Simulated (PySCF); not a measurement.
Output of ΔSCF core-hole calculations on `COC[C@@H](F)Cl`.

The calculation used delta-SCF UKS SCAN, pcX-2 on the ionised atom, pcseg-1 elsewhere, spin-free X2C in PySCF 2.14.0. The program numbers atoms from 0. The cycles run on a coarse integration grid; for E(ground) and E(ion) the exchange–correlation energy is redone on a finer one, so they differ from the last cycle, and only they enter the binding energy.

Coordinates (Å, PBE0-D3(BJ)/def2-SVP):
```
C     -1.853014     0.374054     0.226283
O     -0.724312     0.052401    -0.527288
C      0.421715    -0.120483     0.236998
C      1.575727    -0.354146    -0.707235
F      1.814883     0.752414    -1.439088
Cl     3.030524    -0.769351     0.236743
H     -1.726735     1.329776     0.771631
H     -2.700071     0.474042    -0.465647
H     -2.094314    -0.413088     0.967773
H      0.655941     0.772758     0.851163
H      0.340328    -0.987689     0.922224
H      1.374801    -1.193455    -1.390158
```

```
ground state, core basis on atom 3 (C), 149 functions
  cycle   1  E = -754.49884600  |g| = 6.08e-02
  cycle   2  E = -754.49878068  |g| = 3.12e-02
  cycle   3  E = -754.49879725  |g| = 3.13e-02
  cycle   4  E = -754.49897128  |g| = 4.30e-03
  cycle   5  E = -754.49897572  |g| = 8.45e-04
  cycle   6  E = -754.49897692  |g| = 1.23e-04
  E(ground) = -754.50826649 Eh
hole in C 1s of atom 3
  cycle   1  E = -743.10565850  |g| = 1.51e+00
  cycle   2  E = -737.67360300  |g| = 3.29e+00
  cycle   3  E = -743.29930782  |g| = 9.23e-01
  cycle   4  E = -743.56588876  |g| = 5.24e-01
  cycle   5  E = -743.65883092  |g| = 1.52e-01
  cycle   6  E = -743.66533973  |g| = 6.90e-02
  cycle   7  E = -743.66726538  |g| = 2.21e-02
  cycle   8  E = -743.66747377  |g| = 8.74e-03
  cycle   9  E = -743.66751782  |g| = 3.47e-03
  cycle  10  E = -743.66752901  |g| = 1.65e-03
  cycle  11  E = -743.66753268  |g| = 8.37e-04
  cycle  12  E = -743.66753239  |g| = 2.85e-04
  E(ion) = -743.67363401 Eh   <S^2> = 0.7797   hole on atom = 1.000
```

Task: What is the C 1s binding energy of atom 3?

Result: (-743.673634 − (-754.508266)) Eh × 27.2114 eV/Eh = 294.82 eV, for the sp3 C–F carbon.

One conformer (not necessarily the lowest) at the PBE0-D3(BJ)/def2-SVP geometry, without solvent, vibrations or thermal averaging.

Shape of the structure used: `[CH3:1][O:2][CH2:3][C@@H:4]([F:5])[Cl:6]`: C1–O2–C3–C4 -176°, O2–C3–C4–F5 66°.
Labels such as C1 count atoms from 1, the log's own numbers from 0.
